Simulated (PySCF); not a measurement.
# AlH5O (Al(H2O)H3): levels of theory compared

We compute a comparison of 6 runs (B3LYP/STO-3G, M06-2X/STO-3G, PBE0/STO-3G, CCSDTQ/STO-3G, NEVPT2(2,2)/STO-3G, UCCSD(T)/STO-3G) of AlH5O (Al(H2O)H3). 

The results are computed with PySCF 2.14.0.

1 further run of the same task is left out (set aside as unsound or not needed).

## 1. Starting point

AlH5O: 7 atoms, total charge 0, spin state singlet. As SMILES, `[H][Al]([H])([H])<-[OH2]`. The Al1–O2 distance was set to 2.269 Å, away from the relaxed value.

Bond lengths: O2–H3 0.965 Å, O2–H4 0.964 Å, Al1–H5 1.572 Å, Al1–H6 1.570 Å, Al1–H7 1.574 Å. Angles: H3–O2–H4 111.4°, H5–Al1–H6 117.6°, H5–Al1–H7 120.1°, H6–Al1–H7 117.8°.

## 2. A single-point energy at B3LYP/STO-3G (run 1)

Input file calc.py:

```python
from pyscf import gto, dft

mol = gto.M(
    atom='''
Al       0.050792      -0.083594      -1.255408
O       -0.024940       0.038110       1.009060
H       -0.734700      -0.319470       1.555830
H        0.587960       0.568180       1.531290
H        1.619822      -0.060394      -1.355798
H       -0.723118       1.225496      -1.646938
H       -0.725328      -1.449464      -1.347668
''',
    verbose=4,
    charge=0,
    max_memory=1860,
    basis='sto-3g',
    spin=0,
)

mf = dft.RKS(mol)
mf.xc = 'b3lyp'
mf.conv_tol = 1e-10
mf.grids.level = 5
mf.kernel()
if not mf.converged:
    mf = mf.newton().run(mf.mo_coeff, mf.mo_occ)

e_tot = mf.e_tot
print('Final energy', e_tot)
```

On the command line:

```bash
OMP_NUM_THREADS=1 python calc.py
```

The log of the run:

```text
PySCF version 2.14.0

[... 69 lines left out ...]
converged SCF energy = -316.634681915929
Final energy -316.63468191592864
```

It took 2.5 s on 1 thread of Arm Neoverse V2, shared host; peak memory 0.2 GiB.

## 3. A single-point energy at M06-2X/STO-3G (run 2)

Input file run.py:

```python
from pyscf import gto, dft

mol = gto.Mole()
mol.atom = '''
Al     0.095983    -0.157970    -2.372377
O     -0.047130     0.072017     1.906847
H     -1.388382    -0.603711     2.940093
H      1.111083     1.073705     2.893719
H      3.061020    -0.114128    -2.562087
H     -1.366495     2.315852    -3.112262
H     -1.370671    -2.739090    -2.546723
'''
mol.verbose = 3
mol.unit = 'bohr'
mol.charge = 0
mol.max_memory = 1860
mol.basis = 'sto-3g'
mol.build()

myscf = dft.RKS(mol, xc='m06-2x')
myscf.grids.level = 5
myscf.conv_tol = 1e-10
myscf.kernel()
if not myscf.converged:
    myscf = myscf.newton().run(myscf.mo_coeff, myscf.mo_occ)

e_tot = myscf.e_tot
print(f'total energy: {e_tot:.8f} hartree')
```

On the command line:

```bash
OMP_NUM_THREADS=1 python run.py
```

The log of the run:

```text
converged SCF energy = -316.62423953372
total energy: -316.62423953 hartree
```

Wall time 3.6 s (1 thread of Arm Neoverse V2, shared host); peak memory 0.21 GiB.

Run 3 isn't shown in full; the table further down has it.

## 4. The energy at CCSDTQ/STO-3G (run 4)

Input file input.py:

```python
from pyscf import gto, scf, cc

mol = gto.Mole()
mol.atom = '''
Al   0.050792  -0.083594  -1.255408
O   -0.024940   0.038110   1.009060
H   -0.734700  -0.319470   1.555830
H    0.587960   0.568180   1.531290
H    1.619822  -0.060394  -1.355798
H   -0.723118   1.225496  -1.646938
H   -0.725328  -1.449464  -1.347668
'''
mol.verbose = 3
mol.basis = 'sto-3g'
mol.max_memory = 1860
mol.build()

mf = scf.RHF(mol)
mf.conv_tol = 1e-10
mf.kernel()
if not mf.converged:
    mf = mf.newton().run(mf.mo_coeff, mf.mo_occ)

mycc = cc.CCSDTQ(mf, frozen=6)
mycc.kernel()
energy = mycc.e_tot
print(f'total energy: {energy:.8f} hartree')
```

On the command line:

```bash
OMP_NUM_THREADS=1 python input.py
```

The log of the run:

```text
converged SCF energy = -315.718698323152
_make_eris_incore_RCCSDTQ
RCCSDTQ converged
E(RCCSDTQ) = -315.8216662853418   E_corr = -0.102967962189599
E_corr(same-spin) = -0.00407558211564727
E_corr(oppo-spin) = -0.0988923800739517
total energy: -315.82166629 hartree
```

Run time: 20 s. Hardware: 1 thread of Arm Neoverse V2, shared host; peak memory 0.16 GiB.

Run 5 isn't shown in full; the table further down has it.

## 5. A single-point energy at UCCSD(T)/STO-3G (run 6)

Input file input.py:

```python
from pyscf import gto, cc

mol = gto.Mole()
mol.atom = '''
Al     0.095983    -0.157970    -2.372377
O     -0.047130     0.072017     1.906847
H     -1.388382    -0.603711     2.940093
H      1.111083     1.073705     2.893719
H      3.061020    -0.114128    -2.562087
H     -1.366495     2.315852    -3.112262
H     -1.370671    -2.739090    -2.546723
'''
mol.charge = 0
mol.max_memory = 1860
mol.unit = 'bohr'
mol.verbose = 4
mol.basis = 'sto-3g'
mol.build()

mf = mol.UHF()
mf.conv_tol = 1e-10
mf.kernel()
if not mf.converged:
    mf = mf.newton().run(mf.mo_coeff, mf.mo_occ)
for _ in range(3):
    mo, _, stable, _ = mf.stability(return_status=True)
    if stable:
        break
    mf.kernel(mf.make_rdm1(mo, mf.mo_occ))

mycc = cc.CCSD(mf, frozen=6)
mycc.kernel()
e_t = mycc.ccsd_t()
e_tot = mycc.e_tot + e_t
print('E = %.10f Eh' % e_tot)
```

On the command line:

```bash
OMP_NUM_THREADS=1 python input.py
```

The log of the run:

```text
PySCF version 2.14.0

[... 79 lines left out ...]
converged SCF energy = -315.718698347586  <S^2> = 6.0396133e-12  2S+1 = 1
[... 14 lines left out ...]
Init t2, MP2 energy = -0.0727562223635801
[... 11 lines left out ...]
UCCSD converged
[... 2 lines left out ...]
E = -315.8214256735 Eh
```

It took 0.72 s on 1 thread of Arm Neoverse V2, shared host; peak memory 0.12 GiB.

## 6. The series

| run | level | integration grid | frozen core orbitals | energy (Eh) | dipole moment (D) of the reference | HOMO energy (eV) | LUMO energy (eV) | wall time |
| --- | --- | --- | --- | --- | --- | --- | --- | --- |
| 1 | B3LYP/STO-3G | 5 | – | -316.634682 | 4.41 | -4.46 | 5.54 | 2.5 s |
| 2 | M06-2X/STO-3G | 5 | – | -316.624240 | 4.35 | -5.99 | 7.12 | 3.6 s |
| 3 | PBE0/STO-3G | 5 | – | -316.432396 | 4.39 | -4.64 | 5.95 | 2.4 s |
| 4 | CCSDTQ/STO-3G | – | 6 | -315.821666 | 4.22 | -8.16 | 10.81 | 20 s |
| 5 | NEVPT2(2,2)/STO-3G | – | – | -315.803672 | 4.22 | -8.16 | 10.81 | 0.98 s |
| 6 | UCCSD(T)/STO-3G | – | 6 | -315.821426 | 4.22 | -8.16 | 10.81 | 0.72 s |

## 7. What came out

```
                                          quantity          value
                               run 6: total energy  -315.82143 Eh
       run 6: dipole moment (Hartree–Fock density)         4.22 D
        run 6: HOMO energy (Hartree–Fock orbitals)       -8.16 eV
        run 6: LUMO energy (Hartree–Fock orbitals)       10.81 eV
      run 6: HOMO–LUMO gap (Hartree–Fock orbitals)       18.98 eV
run 6: correlation energy (6 core orbitals frozen)     -102.7 mEh
                             run 6: (T) correction      -0.64 mEh
                              run 6: T1 diagnostic          0.006
```

**Reading.** Over runs 1, 2, 3 the dipole moment (its size) runs from 4.35 D (M06-2X/STO-3G) to 4.41 D (B3LYP/STO-3G). Over runs 1, 2, 3 the HOMO–LUMO gap runs from 10.01 eV (B3LYP/STO-3G) to 13.10 eV (M06-2X/STO-3G). Totals of different functionals can't be ranked against each other. In runs 1, 2, 3, 4, 5, 6 the basis is minimal, so the values are rough. All runs together took 30 s, the longest 20 s.
